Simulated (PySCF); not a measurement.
# UPBE/cc-pVTZ run of CHS (thioformyl radical)

What is the energy change on altering one bond length of CHS (thioformyl radical) at UPBE/cc-pVTZ? The job is set up through a Python script.

The calculation is run with PySCF 2.14.0.

2 further runs of the same task are left out: 2 set aside as unsound or not needed. Runs told in other sessions of the task aren't counted.

## 1. Starting point

CHS has 3 atoms, charge 0, and is taken as a doublet. As SMILES, `[CH]=S`. The coordinates come from a GFN2-xTB relaxation.

Bond lengths: C1–S2 1.564 Å, C1–H3 1.076 Å. Angles: S2–C1–H3 129.0°.

## 2. A single-point energy at UPBE/cc-pVTZ

input.py reads:

```python
from pyscf import gto, dft

mol = gto.Mole()
mol.atom = '''
C     -0.162530     0.369280    -0.045900
S      1.131220    -0.233320     0.594460
H     -0.968690    -0.135960    -0.548560
'''
mol.verbose = 4
mol.max_memory = 1860
mol.spin = 1
mol.basis = 'cc-pvtz'
mol.charge = 0
mol.build()

calc0 = dft.UKS(mol, xc='pbe')
calc0.grids.level = 5
calc0.conv_tol = 1e-10
calc0.kernel()
if not calc0.converged:
    calc0 = calc0.newton().run(calc0.mo_coeff, calc0.mo_occ)

e_tot = calc0.e_tot
print('E(%s) = %.9f' % ('PBE', e_tot))
```

Launch:

```sh
OMP_NUM_THREADS=1 python input.py
```

Log:

```text
PySCF version 2.14.0

[INPUT] num. atoms = 3
[INPUT] num. electrons = 23
[INPUT] charge = 0
[INPUT] spin (= nelec alpha-beta = 2S) = 1
[INPUT] symmetry False subgroup None
[INPUT] Mole.unit = angstrom
[INPUT] Symbol           X                Y                Z      unit          X                Y                Z       unit  Magmom
[INPUT]  1 C     -0.162530000000   0.369280000000  -0.045900000000 AA   -0.307137187026   0.697838063279  -0.086738429118 Bohr   0.0
[INPUT]  2 S      1.131220000000  -0.233320000000   0.594460000000 AA    2.137695986630  -0.440910899384   1.123366592009 Bohr   0.0
[INPUT]  3 H     -0.968690000000  -0.135960000000  -0.548560000000 AA   -1.830558799605  -0.256927163896  -1.036628162891 Bohr   0.0

nuclear repulsion = 38.964786289071
number of shells = 24
number of NR pGTOs = 117
number of NR cGTOs = 78
basis = cc-pvtz
ecp = {}

[... 86 lines left out ...]
converged SCF energy = -436.615675663609  <S^2> = 0.75368087  2S+1 = 2.0036775
E(PBE) = -436.615675664
```

Run time: 4.5 s. Hardware: 1 thread of AMD EPYC 9R45 (Zen 5), shared host; peak memory 0.38 GiB.

## 3. The distorted shape

input.py reads:

```python
from pyscf import gto, dft

mol = gto.M(
    atom=[
    ('C', (-1.197524, 0.851357, -0.558185)),
    ('S', (1.131220, -0.233320, 0.594460)),
    ('H', (-2.003684, 0.346117, -1.060845)),
],
    verbose=3,
    basis='cc-pvtz',
    max_memory=1860,
    charge=0,
    spin=1,
)

myscf = dft.UKS(mol, xc='pbe')
myscf.grids.level = 5
myscf.conv_tol = 1e-10
myscf.kernel()
if not myscf.converged:
    myscf = myscf.newton().run(myscf.mo_coeff, myscf.mo_occ)

e_final = myscf.e_tot
print(f'total energy: {e_final:.8f} hartree')
```

Launch:

```sh
OMP_NUM_THREADS=1 python input.py
```

Log:

```text
WARN: HOMO -0.113833961482653 >= LUMO -0.115299183890309

converged SCF energy = -436.402397635537  <S^2> = 1.5677161  2S+1 = 2.6964541
total energy: -436.40239764 hartree
```

Run time: 10 s. Hardware: 1 thread of AMD EPYC 9R45 (Zen 5), shared host; peak memory 0.38 GiB.

## 4. Results

At UPBE/cc-pVTZ:

| quantity | value |
| --- | --- |
| first shape: total energy | -436.61568 Eh |
| first shape: dipole moment | 0.99 D |
| first shape: HOMO energy (highest over α and β) | -4.72 eV |
| first shape: LUMO energy (lowest over α and β) | -3.52 eV |
| first shape: ⟨S²⟩ | 0.754 |
| distorted shape: total energy | -436.40240 Eh |
| distorted shape: dipole moment | 1.58 D |
| distorted shape: HOMO energy (highest over α and β) | -6.41 eV |
| distorted shape: LUMO energy (lowest over α and β) | -5.78 eV |
| distorted shape: ⟨S²⟩ | 1.568 |
| energy change with the C1–S2 bond stretched from 1.564 to 2.816 Å | 5.804 eV |

**Reading.** With the C1–S2 bond stretched from 1.564 to 2.816 Å the energy rises by 5.80 eV (134 kcal/mol). The first shape isn't relaxed at this level, so the change isn't measured from a minimum. ⟨S²⟩ (distorted shape) is 1.57 where a pure doublet has 0.75: the reference is spin-contaminated.
